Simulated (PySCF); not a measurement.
C4H6N2.
Z-matrix (Å and degrees, GFN2-xTB geometry), rows numbered from 1:
```
C 
C   1  1.4841
N   2  1.3051  1  126.15
C   3  1.3604  2  106.33  1   179.99
C   4  1.3624  3  110.12  2     0.03
N   2  1.3613  1  122.89  3  -179.96
H   1  1.0853  2  108.83  3     0.07
H   1  1.0900  2  110.69  3  -119.86
H   1  1.0900  2  110.70  3   119.96
H   4  1.0712  3  120.67  2  -179.98
H   5  1.0702  4  132.14  3   179.94
H   6  1.0065  2  126.72  1    -0.11
```

The closed-shell SCF was solved with PySCF and density fitting under several settings on one GFN2-xTB geometry (grid level 2 and gas phase unless stated).

```csv
settings,basis functions,SCF cycles,E (Eh),HOMO (eV),LUMO (eV),dipole (D)
PBE0/pcSseg-1,132,13,-265.2006,-6.39,0.86,3.69
PBE0/def2-SVPD,168,14,-265.0578,-6.41,0.55,3.62
PBE0/MINI,36,12,-263.1235,-8.46,-0.71,3.92
"HSE06/pcJ-1, damping 0.1 at the start, DIIS from the seventh cycle",222,20,-265.2615,-5.98,0.48,3.70
```

Estimate the row for these settings: WP04/IGLO-II.

| settings | basis functions | SCF cycles | E (Eh) | HOMO (eV) | LUMO (eV) | dipole (D) |
| --- | --- | --- | --- | --- | --- | --- |
| WP04/IGLO-II | 168 | 14 | -271.8992 | -7.47 | -1.34 | 3.61 |

Over all rows, what range does the HOMO–LUMO gap span?

From 6.13 eV (WP04/IGLO-II) to 7.75 eV (PBE0/MINI). The functional of the narrowest has 12 % exact exchange, that of the widest 25 % exact exchange.

Compare two rows with the functional PBE0: PBE0/pcSseg-1 and PBE0/MINI. Which energy is lower, and by how much?

PBE0/pcSseg-1 (132 functions) lies 2.0771 Eh or 1303 kcal/mol below PBE0/MINI (36 functions).

Whole jobs, the steps after the SCF included, on one thread, Arm Neoverse V1 (aarch64), no GPU, on a shared host:

```csv
settings,work after the SCF,wall time,peak memory
PBE0/pcSseg-1,"shieldings, ring-centre shieldings, charges and field gradients",13 s,0.63 GiB
PBE0/def2-SVPD,"6 singlets by full TDDFT, 2 Tamm–Dancoff triplets, polarisability",18 s,0.72 GiB
PBE0/MINI,"6 singlets by full TDDFT, polarisability",2.4 s,0.46 GiB
"HSE06/pcJ-1, damping 0.1 at the start, DIIS from the seventh cycle","spin–spin couplings from 12 perturbed nuclei, spin–dipole term for 2 of them",71 s,0.98 GiB
WP04/IGLO-II,"shieldings, ring-centre shieldings",11 s,0.73 GiB
```

Cycle counts include a coarse-grid stage where the run had one. WP04 was designed for NMR shieldings or shifts; total energies of different functionals aren't comparable.
